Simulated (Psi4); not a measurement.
# C5H6 (SMILES C#C/C=C/C): DSD-PBEP86/cc-pVDZ (density fitting for correlation)

Aim: the vertical singlet–triplet gap of C5H6 at DSD-PBEP86/cc-pVDZ (density fitting for correlation), from 2 runs. Input form: a Python script.

Program for the calculation: Psi4 1.11.

1 further run of the same task is left out (set aside as unsound or not needed).

**1. The molecule**

The species is C5H6 (11 atoms), meant as a singlet with charge 0. SMILES: `C#C/C=C/C`. The shape is that of a PBE0-D4/def2-TZVP optimisation.

Bond lengths: C1–C2 1.204 Å, C2–C3 1.417 Å, C3–C4 1.335 Å, C4–C5 1.485 Å, C1–H6 1.064 Å, C3–H7 1.088 Å, C4–H8 1.087 Å, C5–H9 1.091 Å, C5–H10 1.095 Å, C5–H11 1.095 Å. Some angles: C1–C2–C3 178.4°, C2–C3–C4 124.1°, C3–C4–C5 124.4°, C2–C1–H6 179.5°, C2–C3–H7 116.4°, C4–C3–H7 119.5°, C3–C4–H8 118.4°, C5–C4–H8 117.2°, C4–C5–H9 111.7°, C4–C5–H10 110.9°.

**2. The energy at DSD-PBEP86/cc-pVDZ (density fitting for correlation)**

c5h6.xyz reads:

```xyz
11
C5H6
C     -1.516600     1.700600     2.003600
C     -0.739100     1.143700     1.272900
C      0.204200     0.511000     0.426200
C     -0.092900    -0.483100    -0.413900
C      0.889700    -1.151100    -1.304600
H     -2.210500     2.187700     2.646400
H      1.227200     0.877200     0.483800
H     -1.121000    -0.834000    -0.456000
H      1.889700    -0.729500    -1.189400
H      0.593600    -1.055200    -2.354300
H      0.941200    -2.224300    -1.094000
```

calc.py reads:

```python
import psi4

psi4.set_memory('1600 MB')
psi4.set_num_threads(1)
psi4.set_output_file('c5h6.out', False)

with open('c5h6.xyz') as f:
    atoms = ''.join(f.readlines()[2:])
molecule = psi4.geometry('0 1\n' + atoms + 'symmetry c1\nno_reorient\nno_com')

psi4.set_options({
    'basis': 'cc-pVDZ',
    'puream': True,
    'e_convergence': 1e-09,
    'd_convergence': 1e-08,
    'scf_type': 'pk',
    'dft_radial_points': 99,
    'dft_spherical_points': 590,
    'num_frozen_docc': 5,
})

e, wfn = psi4.energy("DSD-PBEP86", molecule=molecule, return_wfn=True)
print(f'total energy {e:.8f} hartree = {e * 27.211386:.5f} eV')
```

On the command line:

```bash
python calc.py
```

c5h6.out:

```text
[...]
  Running in c1 symmetry.
[...]
  Nuclear repulsion =  138.745127842496515
[...]
  Multiplicity = 1
[...]
  Nalpha       = 18
  Nbeta        = 18
[...]
    Number of basis functions: 100
[...]
   @RKS iter   1:  -193.13955134413189   -8.06637e-01   4.58523e-03 ADIIS/DIIS
[...]
   @RKS iter  13:  -193.27451157148474   -3.35376e-12   4.84999e-09 DIIS
[...]
    Orbital Energies [Eh]
    ---------------------
    Doubly Occupied:
       1A    -10.884922     2A    -10.882717     3A    -10.869066
       4A    -10.868257     5A    -10.859691     6A     -1.010649
       7A     -0.936290     8A     -0.865194     9A     -0.730574
      10A     -0.658453    11A     -0.610828    12A     -0.555605
      13A     -0.527419    14A     -0.496297    15A     -0.466535
      16A     -0.415485    17A     -0.353422    18A     -0.301084
[...]
  @RKS Final Energy:  -193.27451157148474
   => Energetics <=
    Nuclear Repulsion Energy =            138.7451278424965153
    One-Electron Energy =                -533.4743809269057238
    Two-Electron Energy =                 209.8066689796289666
    DFT Exchange-Correlation Energy =      -8.3519274667044954
    Empirical Dispersion Energy =           0.0000000000000000
    VV10 Nonlocal Energy =                  0.0000000000000000
    Total Energy =                       -193.2745115714847373
[...]
 Multipole Moments:
 ------------------------------------------------------------------------------------
     Multipole            Electronic (a.u.)      Nuclear  (a.u.)        Total (a.u.)
 ------------------------------------------------------------------------------------
 L = 1.  Multiply by 2.5417464519 to convert [e a0] to [Debye]
 Dipole X            :         11.8733838          -11.7314198            0.1419641
 Dipole Y            :        -16.4382787           16.1543238           -0.2839549
 Dipole Z            :        -19.0897674           18.7870902           -0.3026772
 Magnitude           :                                                    0.4386315
[...]
```

The script printed:

```text
total energy -193.62498243 hartree = -5268.80414 eV
```

It took 22 s on 1 thread of Intel Xeon 6975P-C (Granite Rapids), shared host; peak memory 0.83 GiB.

**3. The triplet**

run.py reads:

```python
import psi4

psi4.set_memory(1600000000)
psi4.set_num_threads(1)
psi4.core.set_output_file('output.dat', False)

molecule = psi4.geometry("""
0 3
C     -1.516600     1.700600     2.003600
C     -0.739100     1.143700     1.272900
C      0.204200     0.511000     0.426200
C     -0.092900    -0.483100    -0.413900
C      0.889700    -1.151100    -1.304600
H     -2.210500     2.187700     2.646400
H      1.227200     0.877200     0.483800
H     -1.121000    -0.834000    -0.456000
H      1.889700    -0.729500    -1.189400
H      0.593600    -1.055200    -2.354300
H      0.941200    -2.224300    -1.094000
symmetry c1
no_reorient
no_com
""")

options = {'basis': 'cc-pVDZ', 'reference': 'uks', 'puream': True, 'e_convergence': 1e-09, 'd_convergence': 1e-08, 'scf_type': 'pk', 'dft_radial_points': 99, 'dft_spherical_points': 590, 'num_frozen_docc': 5, 'maxiter': 200}
psi4.set_options(options)

result, w = psi4.energy("dsd-pbep86", return_wfn=True)
print('E =', round(result, 9))
```

On the command line:

```bash
python run.py
```

output.dat:

```text
[...]
  Running in c1 symmetry.
[...]
  Nuclear repulsion =  138.745127842496515
[...]
  Multiplicity = 3
[...]
  Nalpha       = 19
  Nbeta        = 17
[...]
    Number of basis functions: 100
[...]
   @UKS iter   1:  -193.00055211417708   -6.67638e-01   4.58852e-03 ADIIS/DIIS
[...]
   @UKS iter  19:  -193.15721602819920   -1.87583e-12   6.02003e-09 DIIS
[...]
   @S^2 Observed:                2.077340421E+00
[...]
    Orbital Energies [Eh]
    ---------------------
    Alpha Occupied:
       1A    -10.890595     2A    -10.874111     3A    -10.869536
       4A    -10.863075     5A    -10.862382     6A     -1.037788
       7A     -0.950983     8A     -0.878819     9A     -0.745883
      10A     -0.668406    11A     -0.618938    12A     -0.557814
      13A     -0.547702    14A     -0.496407    15A     -0.466667
      16A     -0.461458    17A     -0.374045    18A     -0.366220
      19A     -0.191215
    Alpha Virtual:
      20A      0.133970    21A      0.154829    22A      0.164547
      23A      0.172311    24A      0.195148    25A      0.215575
[...]
  @UKS Final Energy:  -193.15721602819920
   => Energetics <=
    Nuclear Repulsion Energy =            138.7451278424965153
    One-Electron Energy =                -533.3120821267516476
    Two-Electron Energy =                 209.7771767504867739
    DFT Exchange-Correlation Energy =      -8.3674384944308500
    Empirical Dispersion Energy =           0.0000000000000000
    VV10 Nonlocal Energy =                  0.0000000000000000
    Total Energy =                       -193.1572160281992012
[...]
 Multipole Moments:
 ------------------------------------------------------------------------------------
     Multipole            Electronic (a.u.)      Nuclear  (a.u.)        Total (a.u.)
 ------------------------------------------------------------------------------------
 L = 1.  Multiply by 2.5417464519 to convert [e a0] to [Debye]
 Dipole X            :         11.8175601          -11.7314198            0.0861403
 Dipole Y            :        -16.2763196           16.1543238           -0.1219958
 Dipole Z            :        -18.9241656           18.7870902           -0.1370754
 Magnitude           :                                                    0.2027135
[...]
```

Standard output:

```text
E = -193.482000232
```

Wall time 39 s (1 thread of Intel Xeon 6975P-C (Granite Rapids), shared host); peak memory 0.83 GiB.

**4. What came out**

At DSD-PBEP86/cc-pVDZ (density fitting for correlation), 5 core orbitals frozen:

| quantity | value |
| --- | --- |
| singlet: total energy | -193.62498 Eh |
| singlet: HOMO energy (SCF part's orbitals) | -8.19 eV |
| singlet: LUMO energy (SCF part's orbitals) | 1.85 eV |
| singlet: HOMO–LUMO gap (SCF part's orbitals) | 10.04 eV |
| triplet: total energy | -193.48200 Eh |
| triplet: HOMO energy (SCF part's orbitals) (highest over α and β) | -5.20 eV |
| triplet: LUMO energy (SCF part's orbitals) (lowest over α and β) | -1.12 eV |
| triplet: ⟨S²⟩ | 2.077 |
| vertical energy of the triplet above the singlet | 3.891 eV |

What this shows: At this shape the triplet lies 3.89 eV (90 kcal/mol) above the singlet.
